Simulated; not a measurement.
**Nudged elastic band run: H₉NSi₂**

Input:

```yaml
crystal:
  periodic: [false, false, false]
  atoms:
    - { symbol: Si, position_ang: [0.399574, -0.001945, -0.192618] }
    - { symbol: H, position_ang: [0.584572, -0.021552, 1.286541] }
    - { symbol: H, position_ang: [1.748723, 0.04761, -0.824666] }
    - { symbol: Si, position_ang: [-0.888159, 1.849732, -0.845373] }
    - { symbol: H, position_ang: [-2.217667, 1.420141, -1.36486] }
    - { symbol: H, position_ang: [-1.113332, 2.777219, 0.30046] }
    - { symbol: H, position_ang: [-0.196177, 2.608512, -1.925924] }
    - { symbol: H, position_ang: [-0.259592, -1.276261, -0.597953] }
    - { symbol: "N", position_ang: [-2.777281, -0.122281, 1.576131] }
    - { symbol: H, position_ang: [-2.81295, -0.544178, 0.653354] }
    - { symbol: H, position_ang: [-2.811445, 0.885339, 1.453008] }
    - { symbol: H, position_ang: [-1.872866, -0.348134, 1.979099] }
basis:
  gaussian: { orbitals: "6-31G*" }
hamiltonian:
  xc: pbe0
  dispersion: d4
neb:
  order_check: false
  images: 7
  f_tol: 0.05
  max_iterations: 60
  final_atoms:
    - { symbol: Si, position_ang: [-0.78195321, -0.26208803, -0.45167216] }
    - { symbol: H, position_ang: [-0.3157007, 1.2197736, 2.8426103] }
    - { symbol: H, position_ang: [0.5604308, -0.5054371, 0.1519844] }
    - { symbol: Si, position_ang: [-0.91121672, 1.99689158, -1.08467704] }
    - { symbol: H, position_ang: [-2.20662425, 2.28605261, -1.77056771] }
    - { symbol: H, position_ang: [-0.83650238, 2.89580763, 0.10691836] }
    - { symbol: H, position_ang: [0.19150973, 2.38452623, -2.01482463] }
    - { symbol: H, position_ang: [-0.91684318, -1.10038006, -1.67805883] }
    - { symbol: "N", position_ang: [-1.99903764, -0.82080873, 0.65971127] }
    - { symbol: H, position_ang: [-2.92447603, -0.98854371, 0.28540057] }
    - { symbol: H, position_ang: [-2.06726569, -0.37405635, 1.56538879] }
    - { symbol: H, position_ang: [-0.00892072, 0.54246432, 2.88498568] }
  initial_path:
    images:
      - { positions_ang: [[0.399574, -0.001945, -0.192618], [0.584572, -0.021552, 1.286541], [1.748723, 0.04761, -0.824666], [-0.888159, 1.849732, -0.845373], [-2.217667, 1.420141, -1.36486], [-1.113332, 2.777219, 0.30046], [-0.196177, 2.608512, -1.925924], [-0.259592, -1.276261, -0.597953], [-2.777281, -0.122281, 1.576131], [-2.81295, -0.544178, 0.653354], [-2.811445, 0.885339, 1.453008], [-1.872866, -0.348134, 1.979099]] }
      - { positions_ang: [[0.30002, -0.00093741, -0.14421894], [0.43734248, -0.01731513, 1.41764497], [1.65646265, 0.03722553, -0.73871676], [-0.9273212, 1.84095906, -0.81776175], [-2.27021325, 1.43513794, -1.2891267], [-1.09140275, 2.79365285, 0.30068135], [-0.23976524, 2.53526704, -1.92670946], [-0.36541819, -1.25434618, -0.57141095], [-2.58609735, -0.09100704, 1.34788378], [-2.79269772, -0.55864171, 0.53322391], [-2.68363475, 0.81601108, 1.46087654], [-1.65387466, -0.26180402, 1.924833]] }
      - { positions_ang: [[0.20046599, 7.018e-05, -0.09581988], [0.29011296, -0.01307826, 1.54874895], [1.5642023, 0.02684105, -0.65276752], [-0.96648341, 1.83218612, -0.79015051], [-2.3227595, 1.45013487, -1.21339339], [-1.0694735, 2.8100867, 0.30090271], [-0.28335349, 2.46202208, -1.92749492], [-0.47124439, -1.23243135, -0.5448689], [-2.39491371, -0.05973307, 1.11963655], [-2.77244544, -0.57310542, 0.41309383], [-2.55582449, 0.74668315, 1.46874509], [-1.43488333, -0.17547405, 1.87056699]] }
      - { positions_ang: [[0.10091199, 0.00107777, -0.04742082], [0.14288345, -0.00884139, 1.67985292], [1.47194195, 0.01645658, -0.56681828], [-1.00564561, 1.82341318, -0.76253926], [-2.37530575, 1.46513181, -1.13766009], [-1.04754425, 2.82652055, 0.30112406], [-0.32694173, 2.38877711, -1.92828038], [-0.57707058, -1.21051653, -0.51832685], [-2.20373006, -0.02845911, 0.89138933], [-2.75219316, -0.58756912, 0.29296374], [-2.42801424, 0.67735523, 1.47661363], [-1.21589199, -0.08914407, 1.81630099]] }
      - { positions_ang: [[0.00135799, 0.00208536, 0.00097824], [-0.00434607, -0.00460452, 1.81095689], [1.3796816, 0.0060721, -0.48086904], [-1.04480782, 1.81464024, -0.73492801], [-2.42785201, 1.48012874, -1.06192679], [-1.025615, 2.8429544, 0.30134542], [-0.37052998, 2.31553215, -1.92906584], [-0.68289677, -1.18860171, -0.4917848], [-2.01254641, 0.00281485, 0.66314211], [-2.73194088, -0.60203283, 0.17283365], [-2.30020399, 0.60802731, 1.48448217], [-0.99690066, -0.00281409, 1.76203498]] }
      - { positions_ang: [[-0.19446981, -0.06395798, -0.11218436], [-0.08218473, 0.30149001, 2.06887025], [1.1748689, -0.1218052, -0.32265568], [-1.01141004, 1.86020308, -0.82236527], [-2.37254507, 1.68160971, -1.23908702], [-0.97833685, 2.85616771, 0.25273865], [-0.23002005, 2.33278067, -1.95050554], [-0.74138337, -1.16654629, -0.78835331], [-2.00916922, -0.20309104, 0.6622844], [-2.78007467, -0.69866055, 0.20097538], [-2.24196941, 0.36250639, 1.50470883], [-0.74990567, 0.13350551, 2.04277266]] }
      - { positions_ang: [[-0.39029761, -0.13000133, -0.22534696], [-0.16002339, 0.60758454, 2.3267836], [0.9700562, -0.2496825, -0.16444232], [-0.97801227, 1.90576591, -0.90980253], [-2.31723813, 1.88309068, -1.41624725], [-0.93105869, 2.86938102, 0.20413189], [-0.08951012, 2.35002919, -1.97194523], [-0.79986998, -1.14449088, -1.08492181], [-2.00579203, -0.40899694, 0.66142669], [-2.82820846, -0.79528827, 0.22911711], [-2.18373484, 0.11698548, 1.52493548], [-0.50291069, 0.26982512, 2.32351033]] }
      - { positions_ang: [[-0.58612541, -0.19604468, -0.33850956], [-0.23786204, 0.91367907, 2.58469695], [0.7652435, -0.3775598, -0.00622896], [-0.94461449, 1.95132874, -0.99723978], [-2.26193119, 2.08457164, -1.59340748], [-0.88378053, 2.88259432, 0.15552513], [0.0509998, 2.36727771, -1.99338493], [-0.85835658, -1.12243547, -1.38149032], [-2.00241483, -0.61490283, 0.66056898], [-2.87634224, -0.89191599, 0.25725884], [-2.12550027, -0.12853544, 1.54516214], [-0.2559157, 0.40614472, 2.60424801]] }
      - { positions_ang: [[-0.78195321, -0.26208803, -0.45167216], [-0.3157007, 1.2197736, 2.8426103], [0.5604308, -0.5054371, 0.1519844], [-0.91121672, 1.99689158, -1.08467704], [-2.20662425, 2.28605261, -1.77056771], [-0.83650238, 2.89580763, 0.10691836], [0.19150973, 2.38452623, -2.01482463], [-0.91684318, -1.10038006, -1.67805883], [-1.99903764, -0.82080873, 0.65971127], [-2.92447603, -0.98854371, 0.28540057], [-2.06726569, -0.37405635, 1.56538879], [-0.00892072, 0.54246432, 2.88498568]] }
```

Command:

```bash
$ dft run input.yaml --threads 1 --pin off --max-ram 2048MiB --backend cpu --events-out ev --progress --plain --runs-dir out
```

Output, in part (warnings, iteration lines, the closing report on the highest movable image, with atoms numbered from 0):

```
NEB end point (image 0): max|allowed force component| = 2.584e-2 eV/Å (the criterion of neb.relax_end_points is 1.000e-2)
NEB end point (image 8): max|allowed force component| = 2.586e-2 eV/Å (the criterion of neb.relax_end_points is 1.000e-2)
NEB iter   1: max|band force component| = 2.131e1 eV/Å  barrier→ = 4.8239 eV  barrier← = 4.8406 eV  Δτ_max = 0.2000 Å  (214 SCF iters)
NEB iter   2: max|band force component| = 4.830e0 eV/Å  barrier→ = 3.4562 eV  barrier← = 3.4729 eV  Δτ_max = 0.2000 Å  (186 SCF iters)
NEB iter   3: max|band force component| = 3.646e0 eV/Å  barrier→ = 2.6476 eV  barrier← = 2.6643 eV  Δτ_max = 0.2000 Å  (187 SCF iters)
NEB iter   4: max|band force component| = 1.713e0 eV/Å  barrier→ = 2.0326 eV  barrier← = 2.0493 eV  Δτ_max = 0.2000 Å  (177 SCF iters)
NEB iter   5: max|band force component| = 1.514e0 eV/Å  barrier→ = 1.6538 eV  barrier← = 1.6705 eV  Δτ_max = 0.1984 Å  (179 SCF iters)
NEB iter   6: max|band force component| = 7.055e-1 eV/Å  barrier→ = 1.5719 eV  barrier← = 1.5886 eV  Δτ_max = 0.2000 Å  (183 SCF iters)
NEB iter   7: max|band force component| = 7.219e-1 eV/Å  barrier→ = 1.5355 eV  barrier← = 1.5522 eV  Δτ_max = 0.1004 Å  (179 SCF iters)
NEB iter   8: max|band force component| = 7.715e-1 eV/Å  barrier→ = 1.3689 eV  barrier← = 1.3856 eV  Δτ_max = 0.0507 Å  (180 SCF iters)
NEB iter   9: max|band force component| = 1.753e0 eV/Å  barrier→ = 1.2812 eV  barrier← = 1.2979 eV  CI = image 3  Δτ_max = 0.1013 Å  (180 SCF iters)
NEB iter  10: max|band force component| = 1.473e0 eV/Å  barrier→ = 1.5168 eV  barrier← = 1.5335 eV  CI = image 3  Δτ_max = 0.2000 Å  (182 SCF iters)
NEB iter  11: max|band force component| = 1.014e0 eV/Å  barrier→ = 2.1775 eV  barrier← = 2.1942 eV  CI = image 3  Δτ_max = 0.1015 Å  (181 SCF iters)
NEB iter  12: max|band force component| = 6.965e-1 eV/Å  barrier→ = 2.1967 eV  barrier← = 2.2134 eV  CI = image 3  Δτ_max = 0.1923 Å  (180 SCF iters)
NEB iter  13: max|band force component| = 5.477e-1 eV/Å  barrier→ = 2.2298 eV  barrier← = 2.2465 eV  CI = image 3  Δτ_max = 0.0782 Å  (179 SCF iters)
NEB iter  14: max|band force component| = 6.759e-1 eV/Å  barrier→ = 2.1864 eV  barrier← = 2.2030 eV  CI = image 3  Δτ_max = 0.0391 Å  (177 SCF iters)
NEB iter  15: max|band force component| = 6.897e-1 eV/Å  barrier→ = 2.1716 eV  barrier← = 2.1883 eV  CI = image 3  Δτ_max = 0.0780 Å  (177 SCF iters)
NEB iter  16: max|band force component| = 6.626e-1 eV/Å  barrier→ = 2.1381 eV  barrier← = 2.1548 eV  CI = image 3  Δτ_max = 0.1561 Å  (173 SCF iters)
NEB iter  17: max|band force component| = 5.235e-1 eV/Å  barrier→ = 2.0582 eV  barrier← = 2.0749 eV  CI = image 3  Δτ_max = 0.1561 Å  (172 SCF iters)
NEB iter  18: max|band force component| = 4.302e-1 eV/Å  barrier→ = 1.9851 eV  barrier← = 2.0018 eV  CI = image 3  Δτ_max = 0.1569 Å  (172 SCF iters)
NEB iter  19: max|band force component| = 3.050e-1 eV/Å  barrier→ = 1.9255 eV  barrier← = 1.9422 eV  CI = image 3  Δτ_max = 0.1581 Å  (171 SCF iters)
NEB iter  20: max|band force component| = 4.120e-1 eV/Å  barrier→ = 1.8898 eV  barrier← = 1.9064 eV  CI = image 3  Δτ_max = 0.0787 Å  (171 SCF iters)
NEB iter  21: max|band force component| = 4.843e-1 eV/Å  barrier→ = 1.8822 eV  barrier← = 1.8989 eV  CI = image 3  Δτ_max = 0.0394 Å  (180 SCF iters)
NEB iter  22: max|band force component| = 2.899e-1 eV/Å  barrier→ = 1.8698 eV  barrier← = 1.8864 eV  CI = image 3  Δτ_max = 0.0790 Å  (180 SCF iters)
NEB iter  23: max|band force component| = 1.678e-1 eV/Å  barrier→ = 1.8554 eV  barrier← = 1.8721 eV  CI = image 3  Δτ_max = 0.0791 Å  (179 SCF iters)
NEB iter  24: max|band force component| = 1.485e-1 eV/Å  barrier→ = 1.8458 eV  barrier← = 1.8625 eV  CI = image 3  Δτ_max = 0.0780 Å  (174 SCF iters)
NEB iter  25: max|band force component| = 1.642e-1 eV/Å  barrier→ = 1.8379 eV  barrier← = 1.8546 eV  CI = image 3  Δτ_max = 0.0390 Å  (170 SCF iters)
NEB iter  26: max|band force component| = 8.590e-2 eV/Å  barrier→ = 1.8346 eV  barrier← = 1.8512 eV  CI = image 3  Δτ_max = 0.0391 Å  (176 SCF iters)
NEB iter  27: max|band force component| = 1.356e-1 eV/Å  barrier→ = 1.8314 eV  barrier← = 1.8481 eV  CI = image 3  Δτ_max = 0.0196 Å  (170 SCF iters)
NEB iter  28: max|band force component| = 1.435e-1 eV/Å  barrier→ = 1.8298 eV  barrier← = 1.8465 eV  CI = image 3  Δτ_max = 0.0195 Å  (163 SCF iters)
NEB iter  29: max|band force component| = 1.296e-1 eV/Å  barrier→ = 1.8280 eV  barrier← = 1.8447 eV  CI = image 3  Δτ_max = 0.0195 Å  (160 SCF iters)
NEB iter  30: max|band force component| = 9.657e-2 eV/Å  barrier→ = 1.8263 eV  barrier← = 1.8430 eV  CI = image 3  Δτ_max = 0.0390 Å  (163 SCF iters)
NEB iter  31: max|band force component| = 5.788e-2 eV/Å  barrier→ = 1.8228 eV  barrier← = 1.8394 eV  CI = image 3  Δτ_max = 0.0390 Å  (166 SCF iters)
NEB iter  32: max|band force component| = 7.526e-2 eV/Å  barrier→ = 1.8192 eV  barrier← = 1.8359 eV  CI = image 3  Δτ_max = 0.0195 Å  (163 SCF iters)
NEB iter  33: max|band force component| = 5.269e-2 eV/Å  barrier→ = 1.8175 eV  barrier← = 1.8342 eV  CI = image 3  Δτ_max = 0.0195 Å  (138 SCF iters)
NEB iter  34: max|band force component| = 3.840e-2 eV/Å  barrier→ = 1.8158 eV  barrier← = 1.8324 eV  CI = image 3  Δτ_max = 0.0000 Å  (309 SCF iters)
Total energy: -17379.98517801 eV, -638.7026747147 hartree
Atom 0 at    -0.547514     0.044202    -0.079630 Å, force     0.011114     0.012178    -0.037284 eV/Å
Atom 1 at    -0.426051     0.931802     1.672386 Å, force    -0.004480     0.006306     0.004437 eV/Å
Atom 2 at     0.811175    -0.469595     0.225740 Å, force    -0.001026     0.001183     0.011672 eV/Å
Atom 3 at    -0.791297     2.205784    -0.912987 Å, force    -0.001065    -0.021533     0.011133 eV/Å
Atom 4 at    -2.256394     2.505961    -0.950823 Å, force     0.000306     0.007203     0.022516 eV/Å
Atom 5 at    -0.125628     3.234099    -0.070487 Å, force     0.019858    -0.004753    -0.006635 eV/Å
Atom 6 at    -0.287229     2.312362    -2.315914 Å, force    -0.019118     0.002549    -0.010325 eV/Å
Atom 7 at    -0.979589    -0.822077    -1.252711 Å, force     0.009504    -0.000082     0.006798 eV/Å
Atom 8 at    -1.824605    -0.674187     1.118815 Å, force     0.010876    -0.014548     0.018872 eV/Å
Atom 9 at    -1.747568    -1.673792     1.308093 Å, force     0.000804     0.003506     0.004142 eV/Å
Atom 10 at    -2.798818    -0.439055     0.930265 Å, force     0.001119     0.005067    -0.019984 eV/Å
Atom 11 at    -1.243082     0.118700     1.824452 Å, force    -0.027891     0.002924    -0.005342 eV/Å
Dipole moment:    -0.502418    -0.488962     0.100067 e Å
```

The run converged. A structure lower than the last end lies on the path between it and the top, so the climb from that side starts below the end, which may itself be a saddle point or a shallow side well. Neighbouring images differ by up to 1.8 eV, so the band resolves the path poorly. A vibrational analysis at the climbing image gives one clearly imaginary mode, 1436i cm⁻¹, and a faint second one (20i cm⁻¹) that may be numerical noise or a soft torsion: probably a first-order saddle point. The orbitals stay closed-shell, which can raise the energy where a bond breaks towards radicals; this wasn't checked here.

Final band (atoms are numbered from 1 in the order of the input):

| image | path coordinate (Å) | energy (kJ/mol) | Si1–H2 (Å) | N9–H12 (Å) | Si1–N9 (Å) |
| --- | --- | --- | --- | --- | --- |
| 0 | 0.00 | 0.0 | 1.49 | 1.02 | 3.64 |
| 1 | 1.85 | -0.4 | 1.49 | 1.02 | 3.78 |
| 2 | 3.71 | 15.3 | 1.50 | 1.01 | 2.59 |
| 3 | 5.56 | 175.2 | 1.97 | 1.21 | 1.89 |
| 4 | 7.00 | 1.7 | 3.18 | 2.25 | 1.74 |
| 5 | 8.45 | -5.7 | 4.11 | 2.67 | 1.74 |
| 6 | 9.89 | -2.7 | 3.99 | 2.83 | 1.74 |
| 7 | 11.33 | -1.3 | 3.98 | 3.02 | 1.74 |
| 8 | 12.78 | -1.6 | 3.64 | 3.28 | 1.74 |

Run time: 13 min on 1 thread of Arm Neoverse V2, with other jobs on the host, peak memory 0.14 GiB.
